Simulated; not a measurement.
We consider wurtzite ZnSe (metastable phase), described by r²SCAN-D4 (PAW).

Numerical settings: plane-wave cutoff 560 eV, 12×12×6 k mesh (along the axes of the cell as run), Fermi–Dirac smearing 0.01 eV, scalar-relativistic PAW data made under PBE.

Energies at three volumes about the minimum:

```
V (Å³/atom)  E − E_lowest (meV/atom)
-----------  -----------------------
22.046                          1.95
22.496                          0.00
22.946                          1.81
```

### Question
Fit a parabola by hand: where is the minimum, and what is the bulk modulus?

### Answer
Slopes: (0.00 − 1.95)/(22.496 − 22.046) = -4.333 and (1.81 − 0.00)/(22.946 − 22.496) = 4.022 meV/Å³. Curvature E″ = 2 × (4.022 − (-4.333))/(22.946 − 22.046) = 18.567 meV/Å⁶. From the middle of the first interval, the slope vanishes at V0 = 22.2710 − (-4.333)/18.567 = 22.504 Å³/atom. B = V0 E″ = 22.504 × 18.567 meV/Å³ × 0.1602 GPa per meV/Å³ = 66.9 GPa. The full Birch–Murnaghan fit to all volumes gives V0 = 22.496 Å³/atom and B0 = 66.8 GPa.

Shape and atoms are relaxed at each volume.

Note: the bulk modulus comes from volumes at which shape and atoms were relaxed.
